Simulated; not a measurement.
Consider the interaction energy of a dimer with the counterpoise correction of C2H2O, SMILES C=C=O (Python API).

Script `run_dimer.py`:
```python
# -*- coding: utf-8 -*-
'''Binding of a C2H2O dimer at a trial geometry.'''

import dft as az

FIRST = [
    ('C', (-0.341, 0.253, -0.2377)),
    ('C', (0.5064, -0.4052, 0.365)),
    ('O', (1.2929, -1.0356, 0.9098)),
    ('H', (-1.1721, -0.1777, -0.6994)),
    ('H', (-0.2863, 1.3653, -0.3376)),
]
SECOND = [
    ('C', (2.2305, -4.9203, 2.066)),
    ('C', (2.1339, -4.2123, 1.0641)),
    ('O', (2.0677, -3.549, 0.1321)),
    ('H', (2.8863, -4.7088, 2.85)),
    ('H', (1.6223, -5.8467, 2.2145)),
]

def energy(atoms, ghosts=()):
    molecule = az.Crystal.molecule()
    for symbol, xyz in atoms:
        molecule = molecule.atom(symbol, xyz)
    calc = (
        molecule.calculation()
        .basis(gaussian='cc-pVDZ')
        .functional('b3lyp')
    )
    deck = calc.input()
    if ghosts:
        deck = deck.set(az.key.basis.gaussian.ghost_atoms, [{'symbol': s, 'position_ang': list(xyz)} for s, xyz in ghosts])
    return az.Session.from_dict(deck).plan().execute().report['free_energy_ev']

# monomers in their own basis and in the basis of the dimer
both = energy(FIRST + SECOND)
alone = energy(FIRST) + energy(SECOND)
ghosted = energy(FIRST, SECOND) + energy(SECOND, FIRST)
print(f'dimer {both:.6f} eV')
print(f'interaction, uncorrected   {96.485332 * (both - alone):8.3f} kJ/mol')
print(f'interaction, counterpoise  {96.485332 * (both - ghosted):8.3f} kJ/mol')
print(f'basis-set superposition    {96.485332 * (alone - ghosted):8.3f} kJ/mol')
```

How large is the interaction at this pose, and how much of it is basis-set superposition?

Uncorrected it is 1.987 kJ/mol, with the counterpoise correction 6.859 kJ/mol; the difference, 4.872 kJ/mol, is the superposition error. In this basis both values are repulsive.

What the script printed:

```console
$ python run_dimer.py
dimer -8304.770597 eV
interaction, uncorrected      1.987 kJ/mol
interaction, counterpoise     6.859 kJ/mol
basis-set superposition       4.872 kJ/mol
```

What to keep in mind:
- Total energies depend on the basis set; only differences at equal settings carry meaning.
- The dimer is a generated trial pose of unrelaxed monomers, not a minimum, so the figure is no binding energy, and the basis set is small.
- b3lyp holds the VWN-RPA fit, as in Gaussian; the form of ORCA and Turbomole is b3lyp5.
- This level lacks the dispersion part of the attraction (electrostatics and induction are there), which can decide the sign where the interaction is weak.
- It ran for 9.6 s on 1 thread of Intel(R) Xeon(R) Platinum 8259CL CPU @ 2.50GHz (Skylake/Cascade Lake), with other jobs on the host, peak memory 0.25 GiB.
